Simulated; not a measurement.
# The cluster CoSi2−: reading failed and doubtful runs

2 inputs were typed for the cluster CoSi2−. Each is run as it stands; the log then has to tell whether the result can be used.

Program: an electronic-structure code, Gaussian basis. Level of theory: the settings change from run to run. These are calculated values, not measurements.

1 further run of the same task is left out (it didn't finish). Runs told in other sessions of the task aren't counted.

## (1) The geometry

The structure was relaxed beforehand with PBE-D4 in a triple-zeta def2 set.

3 atoms, charge -1, spin multiplicity 1.

Atoms are counted from 1 here; the program's logs count them from 0.

Bond lengths: Co1–Si2 2.132 Å, Co1–Si3 2.132 Å, Si2–Si3 2.381 Å. Angles: Si2–Co1–Si3 67.9°, Co1–Si2–Si3 56.0°, Co1–Si3–Si2 56.0°.

## (2) Input 1

File in.yaml:

```yaml
crystal:
  periodic: [false, false, false]
  atoms:
    - {symbol: Co, position_ang: [0.907622, -0.167020, 0.733444]}
    - {symbol: Si, position_ang: [-0.401249, -1.060489, -0.692273]}
    - {symbol: Si, position_ang: [-0.506364, 1.227509, -0.041171]}
basis:
  gaussian: {orbitals: ANO-RCC-VTZP, point_charges: [{charge: 0.50, position_ang: [4.259, 0.613, -0.190]}]}
total_charge: -1
magnetization: {spin_polarized: true, initial_magnetization: 2}
hamiltonian: {xc: {name: wB97M-V}}
outputs: {forces: true}
```

Started as:

```
> dft run in.yaml --threads 4 --pin off --events-out ev --progress --plain --max-ram 3916MiB
```

The log of the run:

```text
Error: YAML parse error: error: line 12 column 1: unknown field `outputs`, expected one of crystal, accuracy, basis, kpoints, hamiltonian, magnetization, projection, total_charge, correlation, batch, efield, external_charges, scf, relax, neb, saddle, md, ramp, phonons, dielectric, real_time, elastic, magnetic_configurations, gw, evaluate, workflow, output, checkpoint, execution
  --> <input>:12:1
   |
10 | magnetization: {spin_polarized: true, initial_magnetization: 2}
11 | hamiltonian: {xc: {name: wB97M-V}}
12 | outputs: {forces: true}
   | ^ unknown field `outputs`, expected one of crystal, accuracy, basis, kpoints, hamiltonian, magnetization, projection, total_charge, correlation, batch, efield, external_charges, scf, relax, neb, saddle, md, ramp, phonons, dielectric, real_time, elastic, magnetic_configurations, gw, evaluate, workflow, output, checkpoint, execution
```

It took 0.05 s on 4 threads of Intel Xeon Platinum 8375C at 2.90GHz, shared host.

Diagnosis: Refused before any calculation. The input holds a key that doesn't belong there. It also asks for charge -1 and multiplicity 3, another species or state than the molecule above. Cure: remove the key, or spell it as the input reference has it, and remove the point charge, and set charge and spin to those of the species named.

## (3) Input 2

File in.yaml:

```yaml
crystal:
  periodic: [false, false, false]
  atoms:
    - {symbol: Co, position_ang: [0.893429, -0.191822, 0.761819]}
    - {symbol: D, position_ang: [-0.392732, -0.984153, -0.654990]}
    - {symbol: Si, position_ang: [-0.506750, 1.202921, -0.044960]}
basis:
  gaussian: {orbitals: def2-TZVP, fitting: {mean_field: cc-pVTZ-jkfit}, final_grid: {core_spheres: 20, valence_spheres: 16, degree: 47}}
total_charge: -1
hamiltonian: {xc: {name: B97}}
scf: {lower_state_search: full}
output: {forces: true}
```

Same command.

The log of the run:

```text
Error: YAML parse error: error: line 5 column 16: `D` is not an element symbol (H … Og, case-exact)
 --> <input>:5:16
  |
3 |   atoms:
4 |     - {symbol: Co, position_ang: [0.893429, -0.191822, 0.761819]}
5 |     - {symbol: D, position_ang: [-0.392732, -0.984153, -0.654990]}
  |                ^ `D` is not an element symbol (H … Og, case-exact)
6 |     - {symbol: Si, position_ang: [-0.506750, 1.202921, -0.044960]}
7 | basis:
  |
```

It took 0.05 s on 4 threads of Intel Xeon Platinum 8375C at 2.90GHz, shared host.

**Diagnosis.** The program refused the input. An element symbol is wrong. Its coordinates are also moved off the relaxed structure (shortest distance 2.07 Å, against 2.13 Å), and have to be restored too. Cure: correct the symbol.

## (4) How the tries ended

```csv
input,level,ended,cause,time
1,wB97M-V/ANO-RCC-VTZP,refused,the input holds a key that doesn't belong there,0.05 s
2,B97/def2-TZVP,refused,an element symbol is wrong,0.05 s
```

In words: 2 refused. A refusal costs next to no computing time.
